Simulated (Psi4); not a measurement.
**HO2 (hydroperoxy): UPBE/cc-pCVQZ (density fitting, sweep point 7)**

What is the vertical ionisation energy of HO2 (hydroperoxy) at UPBE/cc-pCVQZ (density fitting, sweep point 7)? The job is set up through a Python script.

Program for the calculation: Psi4 1.11.

2 further runs of the same task are left out: 2 that didn't finish.

### 1 The structure to begin with

HO2 has 3 atoms, charge 0, and is taken as a doublet. As SMILES, `[O]O`. Geometry: relaxed at PBE0-D4/def2-TZVP.

Bond lengths: O1–O2 1.309 Å, O2–H3 0.975 Å. Angles: O1–O2–H3 105.8°.

### 2 A single-point energy at UPBE/cc-pCVQZ (density fitting, sweep point 7)

run.py reads:

```python
import psi4

psi4.set_memory('1600 MB')
psi4.set_num_threads(1)
psi4.core.set_output_file('ho2.out', False)

m = psi4.geometry("""
0 2
O     -0.355150     0.941950    -0.088650
O     -0.244540    -0.359400    -0.172440
H      0.599690    -0.582550     0.261090
units angstrom
symmetry c1
""")

options = {'basis': 'cc-pCVQZ', 'reference': 'uks', 'puream': True, 'scf_type': 'df', 'dft_radial_points': 99, 'dft_spherical_points': 590, 'maxiter': 100}
psi4.set_options(options)

energy_value = psi4.energy("PBE")
print(f'total energy {energy_value:.8f} hartree = {energy_value * 27.211386:.5f} eV')
```

Command:

```
python run.py
```

ho2.out:

```text
[...]
  Running in c1 symmetry.
[...]
  Nuclear repulsion =   32.530556905833272
[...]
  Multiplicity = 2
[...]
  Nalpha       = 9
  Nbeta        = 8
[...]
    Number of basis functions: 198
[...]
   @DF-UKS iter   1:  -150.76485948180675   -2.41092e-01   2.29974e-03 DIIS/ADIIS
[...]
   @DF-UKS iter   8:  -150.83634071707289   -2.49439e-08   5.38183e-07 DIIS
[...]
   @S^2 Observed:                7.520858062E-01
[...]
    Orbital Energies [Eh]
    ---------------------
    Alpha Occupied:
       1A    -18.879046     2A    -18.823382     3A     -1.119192
       4A     -0.791611     5A     -0.514768     6A     -0.439540
       7A     -0.434691     8A     -0.243244     9A     -0.237785
    Alpha Virtual:
      10A     -0.018464    11A      0.057036    12A      0.249419
      13A      0.300332    14A      0.313206    15A      0.332314
      16A      0.386215    17A      0.434087    18A      0.436065
      19A      0.476017    20A      0.538533    21A      0.585664
      22A      0.757154    23A      0.868562    24A      0.903098
      25A      0.966780    26A      1.032256    27A      1.093120
[...]
  @DF-UKS Final Energy:  -150.83634071707289
   => Energetics <=
    Nuclear Repulsion Energy =             32.5305569058332722
    One-Electron Energy =                -271.8346503627348056
    Two-Electron Energy =                 105.7548503867585339
    DFT Exchange-Correlation Energy =     -17.2870976469298760
    Empirical Dispersion Energy =           0.0000000000000000
    VV10 Nonlocal Energy =                  0.0000000000000000
    Total Energy =                       -150.8363407170728863
[...]
 Multipole Moments:
 ------------------------------------------------------------------------------------
     Multipole            Electronic (a.u.)      Nuclear  (a.u.)        Total (a.u.)
 ------------------------------------------------------------------------------------
 L = 1.  Multiply by 2.5417464519 to convert [e a0] to [Debye]
 Dipole X            :         -0.2162650            0.8880226            0.6717576
 Dipole Y            :          0.2216493           -0.7976444           -0.5759951
 Dipole Z            :         -0.0000000           -0.0000000           -0.0000000
 Magnitude           :                                                    0.8848891
[...]
```

The script printed:

```text
total energy -150.83634072 hartree = -4104.46589 eV
```

Run time: 17 s. Hardware: 1 thread of Intel Xeon at 2.70GHz, shared host; peak memory 0.95 GiB.

### 3 The singlet cation

run.py reads:

```python
import psi4

psi4.set_memory('1600 MB')
psi4.set_num_threads(1)
psi4.core.set_output_file('output.dat', False)

geom = psi4.geometry("""
1 1
O     -0.355150     0.941950    -0.088650
O     -0.244540    -0.359400    -0.172440
H      0.599690    -0.582550     0.261090
symmetry c1
""")

psi4.set_options(dict(basis='cc-pCVQZ', puream=True, scf_type='df', dft_radial_points=99, dft_spherical_points=590))

result = psi4.energy("pbe")
print('E =', round(result, 9))
```

Command:

```
python run.py
```

output.dat:

```text
[...]
  Running in c1 symmetry.
[...]
  Nuclear repulsion =   32.530556905833272
[...]
  Multiplicity = 1
[...]
  Nalpha       = 8
  Nbeta        = 8
[...]
    Number of basis functions: 198
[...]
   @DF-RKS iter   1:  -150.37867374104994    1.45094e-01   1.21923e-03 ADIIS/DIIS
[...]
   @DF-RKS iter   9:  -150.39577297549414   -9.51847e-08   4.03283e-07 DIIS
[...]
    Orbital Energies [Eh]
    ---------------------
    Doubly Occupied:
       1A    -19.343228     2A    -19.308322     3A     -1.540955
       4A     -1.197685     5A     -0.917330     6A     -0.841102
       7A     -0.837770     8A     -0.642220
[...]
  @DF-RKS Final Energy:  -150.39577297549414
   => Energetics <=
    Nuclear Repulsion Energy =             32.5305569058332722
    One-Electron Energy =                -264.5625806770478903
    Two-Electron Energy =                  98.4710885397421123
    DFT Exchange-Correlation Energy =     -16.8348377440216268
    Empirical Dispersion Energy =           0.0000000000000000
    VV10 Nonlocal Energy =                  0.0000000000000000
    Total Energy =                       -150.3957729754941397
[...]
 Multipole Moments:
 ------------------------------------------------------------------------------------
     Multipole            Electronic (a.u.)      Nuclear  (a.u.)        Total (a.u.)
 ------------------------------------------------------------------------------------
 L = 1.  Multiply by 2.5417464519 to convert [e a0] to [Debye]
 Dipole X            :         -0.0874024            0.8880226            0.8006201
 Dipole Y            :          0.2191779           -0.7976444           -0.5784665
 Dipole Z            :          0.0000006           -0.0000000            0.0000006
 Magnitude           :                                                    0.9877328
[...]
```

The script printed:

```text
E = -150.395772975
```

Wall time 16 s (1 thread of Intel Xeon at 2.70GHz, shared host); peak memory 0.95 GiB.

### 4 What came out

At UPBE/cc-pCVQZ (density fitting, sweep point 7):

| quantity | value |
| --- | --- |
| doublet HO2: total energy | -150.83634 Eh |
| doublet HO2: dipole moment | 2.25 D |
| doublet HO2: HOMO energy (highest over α and β) | -6.06 eV |
| doublet HO2: LUMO energy (lowest over α and β) | -4.54 eV |
| doublet HO2: ⟨S²⟩ | 0.752 |
| singlet cation: total energy | -150.39577 Eh |
| singlet cation: HOMO energy | -17.48 eV |
| singlet cation: LUMO energy | -17.44 eV |
| singlet cation: HOMO–LUMO gap | 0.04 eV |
| vertical ionisation energy (to the singlet cation) | 11.988 eV |

The vertical ionisation energy comes to 11.99 eV (276 kcal/mol). Only the singlet of the ionised species was computed; a triplet could lie lower.
